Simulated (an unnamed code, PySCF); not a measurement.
Pulling on the O1–O2 bond in H2O2 (SMILES OO) (multiplicity 1 held, fragments rigid). Energies count from the point at 1.450 Å.
Geometry at that point (charge 0, multiplicity 1):
```xyz
4

O     -0.6156    -0.0579     0.3832
O      0.6156    -0.0543    -0.3836
H     -1.1925     0.4490    -0.2061
H      1.1921     0.4484     0.2096
```

R- and RO- levels are restricted; in cc, def2 and unpolarised 6-31G sets they are followed outwards from rest. Unrestricted levels (U-) break spin symmetry where that is lower. Active spaces are followed from a long bond inwards. Curves can end on different states.

Frozen-core correlation. Rows in 6-31G* carry no dispersion term and start afresh at each structure (6-31G* with six Cartesian d functions).

Run with the unnamed code (Gaussian basis) for Hartree–Fock, density functionals and correlated methods; PySCF for 6-31G* rows. Values without a source in brackets are computed.

| level | energy at R = 4.641 Å (kcal/mol) |
|---|---|
| R-HF/6-31G* | 206.50 |
| U-PBE/cc-pVTZ | 64.32 |
| R-B3LYP/cc-pVTZ | 122.45 |
| R-wB97X-V/cc-pVTZ | 164.19 |
| U-wB97X-V/cc-pVTZ | 55.13 |
| U-MP2/cc-pVTZ | 59.27 |
| U-SCS-MP2/cc-pVTZ | 55.38 |
| U-CCSD(T)/cc-pVTZ | 51.90 |
| FIC-MRCISD+Q on CASSCF(6,4)/cc-pVTZ | ___ |

**Question.** What belongs in the gaps?

**Answer.** 
- FIC-MRCISD+Q on CASSCF(6,4)/cc-pVTZ, energy at R = 4.641 Å (kcal/mol): 49.98

Doubts at one or more of the structures used: a restricted determinant that unrestricted orbitals would lower (R-HF/6-31G*, R-B3LYP/cc-pVTZ, R-wB97X-V/cc-pVTZ); a spin-contaminated determinant (U-PBE/cc-pVTZ, U-wB97X-V/cc-pVTZ, U-MP2/cc-pVTZ, U-SCS-MP2/cc-pVTZ, U-CCSD(T)/cc-pVTZ); active orbitals that take no part (FIC-MRCISD+Q on CASSCF(6,4)/cc-pVTZ).

The unnamed code is an electronic-structure program.
